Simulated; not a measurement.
Input file for the program: R-CCSD(T)/aug-cc-pVDZ on C2H3N (SMILES CC#N) with ghost functions, monomers drawn apart or pushed together.

Input:
```yaml
crystal:
  periodic: [false, false, false]
  atoms:
    - {symbol: C, position_ang: [1.20701339, 0.44239297, 3.72209059]}
    - {symbol: C, position_ang: [-0.15774748, -0.04549615, 3.63677973]}
    - {symbol: N, position_ang: [-1.23455590, -0.43410160, 3.52657694]}
    - {symbol: H, position_ang: [1.22730748, 1.42990057, 4.18325378]}
    - {symbol: H, position_ang: [1.81568560, -0.23940258, 4.31616828]}
    - {symbol: H, position_ang: [1.62062271, 0.50772456, 2.71415306]}
basis:
  gaussian:
    orbitals: aug-cc-pVDZ
    ghost_atoms:
      - {symbol: C, position_ang: [-0.46930834, -0.45528439, 0.16497162]}
      - {symbol: O, position_ang: [0.66485995, -0.05572211, 0.13568639]}
      - {symbol: H, position_ang: [-0.71021650, -1.52942070, 0.25603581]}
      - {symbol: H, position_ang: [-1.33382768, 0.22935422, 0.10211369]}
magnetization: {spin_polarized: false}
correlation: {method: ccsd_t, electrons: outside_noble_gas}
scf: {lower_state_search: off}
```

Program output:

```
WARN dft: RAYON_NUM_THREADS=2 ignored (pool sized by the plan → 2); use --threads N
Functional definition: HF
these checks for a lower state are left out or cut short: stability, starts, cluster_reference, orbital_swaps, neighbouring_geometries, increment
integrals: 0.45 GiB planned
1382 factors; integrals over basis functions are off by at most 1.0e-3 eV
mean field: 0.41 GiB planned
mean field evaluation 1: about -3587.7123 eV, gradient 3.1e1 eV
mean field evaluation 2: about -3587.7147 eV, gradient 3.1e1 eV
mean field evaluation 4: about -3590.2923 eV, gradient 4.6e0 eV
mean field evaluation 8: about -3590.3673 eV, gradient 2.9e-4 eV
mean field -3590.36727246 eV, -131.9435636244 hartree, gradient 1.1e-6 eV, S^2 0.000000; 0 other end points of the search recorded, 0 dependent functions left out
3 core orbitals not correlated
reference -3590.36727246 eV, -131.9435636244 hartree; 8, 8 occupied and 149, 149 virtual orbitals, 1382 factors
second order -11.90445596 eV of doubles, -0.00000000 eV of singles
coupled cluster: 1.35 GiB planned
cycle   1  -12.00502083 eV  change   -1.0e-1 eV  update   8.6e-2
cycle   2  -12.38094724 eV  change   -3.8e-1 eV  update   2.6e-2
cycle   3  -12.46940948 eV  change   -8.8e-2 eV  update   1.2e-2
cycle   4  -12.46983066 eV  change   -4.2e-4 eV  update   3.3e-3
cycle   5  -12.47283806 eV  change   -3.0e-3 eV  update   1.3e-3
cycle   6  -12.47301410 eV  change   -1.8e-4 eV  update   2.9e-4
cycle   7  -12.47304848 eV  change   -3.4e-5 eV  update   8.4e-5
cycle   8  -12.47310477 eV  change   -5.6e-5 eV  update   2.5e-5
cycle   9  -12.47311511 eV  change   -1.0e-5 eV  update   8.2e-6
perturbative correction -0.50567477 eV, -0.0185832051 hartree
Total energy: -3603.34606234 eV, -132.4205253551 hartree
Checks for a lower state left out: stability, starts, cluster_reference, orbital_swaps, neighbouring_geometries, increment
```

Self-consistency was reached.

Cost: roughly 30 core-seconds.
